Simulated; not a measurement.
The Si1–Si2 bond of Si2H6 (SMILES [SiH3][SiH3]) is stretched (multiplicity 1, the rest rigid).
Geometry at rest (charge 0, multiplicity 1):
```tsv
atom	x (Å)	y (Å)	z (Å)
Si	-1.1682	0.0953	-0.0150
Si	1.1682	-0.0953	0.0150
H	-1.7482	-0.8430	-1.0066
H	-1.5671	1.4766	-0.3797
H	-1.7275	-0.2222	1.3216
H	1.5671	-1.4766	0.3797
H	1.7482	0.8430	1.0066
H	1.7275	0.2222	-1.3216
```

Correlated levels freeze the cores.

Codes used: the program.

Energies above the point at 2.344 Å (the B3LYP-D3(BJ) bond length), FIC-MRCISD+Q on CASSCF(2,2)/cc-pV(T+d)Z (kcal/mol): 9.89 at 2.110 Å; 5.03 at 2.579 Å; 77.10 at 7.502 Å.

Problem. Take the last value as the depth D of a Morse curve D(1 − e^(−a(R − R₀)))², fit a and R₀ to the two near points, and test it at 3.165 and 4.103 Å.

Solution. 
With D = 77.1, both near points (counted from the curve's value at 2.344 Å) are met by a = 1.28 Å⁻¹ and R₀ = 2.348 Å, so k = 2Da² = 254 kcal/(mol Å²). The curve then gives 32.5 and 61.7 kcal/mol; the level itself gives 35.0 and 68.1, so Morse is off by -2.4 and -6.4.
